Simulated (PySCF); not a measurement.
A species of formula C5H4 has this rotational fingerprint, computed with PBE0-D3(BJ)/def2-SVP geometry optimisation, gas phase (PySCF 2.14.0):

| Quantity | Value |
| --- | --- |
| Rotational constants | A = 23824, B = 3217, C = 2890 MHz |
| Dipole components | \|μa\| = 0.03 D, \|μb\| = 0.34 D, \|μc\| = 0.00 D |
| Inertial defect | -3.42 u·Å² |
| κ | -0.97 |

**Question.** Which candidate fits, each taken in the one conformer that was computed?
A. `C#CC#CC`
B. `C#CCC#C`
C. `C#CC1C=C1`
D. `C#CC1=CC1`
E. `C#CC=C=C`

**Answer.** D. It is C#CC1=CC1, a near-prolate asymmetric top, point group Cs. The candidates at the same level (rigid rotor, commonest isotopes):

| SMILES | A (MHz) | B (MHz) | C (MHz) | μa (D) | μb (D) | μc (D) | Δ (u·Å²) | point group | rotor |
| --- | --- | --- | --- | --- | --- | --- | --- | --- | --- |
| C#CC1C=C1 | 19942 | 3409 | 3296 | 1.13 | 0.00 | 0.31 | -20.27 | Cs | near-prolate asymmetric top |
| C#CC1=CC1 | 23824 | 3217 | 2890 | 0.03 | 0.34 | 0.00 | -3.42 | Cs | near-prolate asymmetric top |
| C#CC#CC | 158024 | 2027 | 2027 | 1.29 | 0.00 | 0.00 | -3.20 | C3v | prolate symmetric top |
| C#CC=C=C | 26192 | 2590 | 2397 | 0.72 | 0.01 | 0.00 | -3.54 | Cs | near-prolate asymmetric top |
| C#CCC#C | 19267 | 2830 | 2506 | 0.00 | 0.54 | 0.00 | -3.13 | C2v | near-prolate asymmetric top |

`C#CC#CC` has A 563 % too high; `C#CC1C=C1` has A 16 % too low; `C#CCC#C` has A 19 % too low; `C#CC=C=C` has B 19 % too low. In the right answer the mirror of this Cs structure is the ab plane, so μc vanishes by symmetry. No structure here is proved a minimum.

Time and hardware: 5 timed runs behind this (PBE0-D3(BJ)/def2-SVP geometry optimisation; inputs of 9 atoms) took 9.5 to 25 s of wall time each (median 15 s), on one thread of various Arm Neoverse processors (where recorded). Some hosts were shared with other jobs, which can slow a run.
